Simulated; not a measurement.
Compare A (`CN(C)C#CO`) with its isomer B (`C/C=N/C(C)=O`).

Isolated molecules relaxed with PBE0-D4/def2-TZVP; ΔE leaves out vibrations. CBS: MP2 limit from def2 TZ/QZ plus the TZ coupled-cluster correction, frozen cores. Functionals use def2-TZVPP. One conformer a species, not always the lowest.

(1) Which is lower in electronic energy at CCSD(T)/CBS, and by how much? (Estimate.)

(2) Give E(B) − E(A) in kcal/mol with PBE0-D4, HF/def2-TZVPP, B2PLYP, ωB97M-V, MP2/def2-TZVPP, PBE-D4, CCSD(T)/def2-TZVPP. (Best estimate.)

Largest T1 diagnostic: 0.015.

## Answers

(1) Computed: B, by 62.0 kcal/mol.

(2) The program gave: PBE0-D4 -61.6, HF/def2-TZVPP -65.7, B2PLYP -62.4, ωB97M-V -62.5, MP2/def2-TZVPP -60.7, PBE-D4 -61.9, CCSD(T)/def2-TZVPP -63.1. None reverses the order clearly.

In def2-TZVPP, CCSD(T) changes the Hartree–Fock value by +2.6 kcal/mol (the triples alone add −0.6 kcal/mol) and MP2 changes it by +5.0 kcal/mol.

Wall times of runs on species here: CCSD(T)/def2-TZVPP single point (2 runs), 3.1 to 5.3 min each. They ran on 4 threads of Arm Neoverse V1 or Intel Xeon Platinum 8488C. Shared hosts; development build.
